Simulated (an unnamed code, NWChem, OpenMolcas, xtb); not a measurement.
**Worked example: C2H3FO → CO + CH3F**

Species: C2H3FO `FC1CO1`, singlet; CO (carbon monoxide), singlet; CH3F (fluoromethane) `CF`, singlet. 

Shapes, held fixed at every level: PBE0-D4/def2-TZVP. Programs: unnamed code, NWChem 7.3.0, OpenMolcas 26.06, xtb 6.7.1. A level may come from different programs for different species; with the same settings they agree closely. The zero-point and thermal change to 298 K, harmonic and unscaled (PBE0-D4/def2-TZVP), is -8.5 kJ/mol.

At CCSD(T)/CBS estimate; 1 Eh = 2625.50 kJ/mol:

| species | energy (Eh) |
| --- | --- |
| C2H3FO | -252.817362 |
| CO | -113.210268 |
| CH3F | -139.634611 |

Work out ΔH(298 K) of the reaction at this level.


1. Products less reactants: (-113.210268) + (-139.634611) − [(-252.817362)] = -0.027517 Eh = -72.2 kJ/mol.
2. With the thermal change: -72.2 + (-8.5) = -80.7 kJ/mol.

Other levels give -78.7 (BHLYP-D4/def2-TZVPP) to -18.0 kJ/mol (PBE0/def2-SVP). No measured value is set beside it here. The CBS estimate extrapolates MP2 from def2-TZVPP and def2-QZVPP and adds CCSD(T) − MP2 in the triple-zeta set, cores frozen.
